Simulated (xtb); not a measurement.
Energy landscape of HClNa, doublet: collinear Na-Cl-H surface. Scanned: Na-Cl distance and Cl-H distance.

Level of theory: GFN1-xTB (xtb).

Energy in eV above the lowest grid point; x is the Na-Cl distance (Å), y the Cl-H distance (Å).

| y \ x | 2.01 | 2.17 | 2.36 | 2.55 | 2.76 | 3 | 3.26 | 3.54 | 3.89 | 4.37 | 4.96 | 5.78 | 6.84 |
|---|---|---|---|---|---|---|---|---|---|---|---|---|---|
| 3.71 | 0.491 | 0.138 | 0.112 | 0.241 | 0.446 | 0.711 | 1.010 | 1.325 | 1.693 | 2.144 | 2.599 | — | 3.380 |
| 3.14 | 0.454 | 0.103 | 0.080 | 0.211 | 0.418 | 0.685 | 0.984 | 1.300 | 1.668 | 2.116 | 2.555 | — | 3.265 |
| 2.69 | 0.402 | 0.052 | 0.029 | 0.161 | 0.368 | 0.634 | 0.932 | 1.245 | 1.606 | 2.033 | 2.435 | 2.797 | 3.054 |
| 2.37 | 0.381 | 0.027 | 0.000 | 0.128 | 0.330 | 0.589 | 0.878 | 1.177 | 1.515 | 1.905 | 2.266 | 2.587 | 2.807 |
| 2.11 | 0.447 | 0.083 | 0.043 | 0.158 | 0.343 | 0.581 | 0.845 | 1.114 | 1.416 | 1.761 | 2.081 | 2.364 | 2.548 |
| 1.92 | 0.620 | 0.236 | 0.172 | 0.261 | 0.417 | 0.623 | 0.851 | 1.085 | 1.347 | 1.650 | 1.933 | 2.182 | 2.335 |
| 1.77 | 0.864 | 0.452 | 0.354 | 0.409 | 0.529 | 0.695 | 0.884 | 1.080 | 1.301 | 1.559 | 1.804 | 2.019 | 2.144 |
| 1.63 | 1.167 | 0.719 | 0.579 | 0.594 | 0.672 | 0.793 | 0.936 | 1.087 | 1.260 | 1.465 | 1.662 | 1.834 | 1.929 |
| 1.50 | 1.448 | 0.966 | 0.788 | 0.766 | 0.804 | 0.881 | 0.979 | 1.084 | 1.205 | 1.350 | 1.492 | 1.615 | 1.680 |
| 1.38 | 1.614 | 1.110 | 0.908 | 0.861 | 0.872 | 0.917 | 0.980 | 1.048 | 1.125 | 1.218 | 1.309 | 1.388 | 1.428 |
| 1.28 | 1.717 | 1.205 | 0.992 | 0.934 | 0.933 | 0.962 | 1.006 | 1.054 | 1.106 | 1.167 | 1.229 | 1.282 | 1.309 |
| 1.18 | 1.965 | 1.449 | 1.232 | 1.171 | 1.164 | 1.186 | 1.221 | 1.257 | 1.295 | 1.338 | 1.382 | 1.422 | 1.442 |
| 1.09 | 2.564 | 2.048 | 1.831 | 1.769 | 1.761 | 1.780 | 1.811 | 1.843 | 1.874 | 1.910 | 1.947 | 1.981 | 1.998 |

Points that lie below all their neighbours on the grid (none is named beside a point without a result): x = 2.36, y = 2.37 (0.000 eV).

A dash means that the run gave no value there, or that the column was ended at a point which the program doubted or which failed a test of continuity chosen for this set; such a test can also cut sound points.
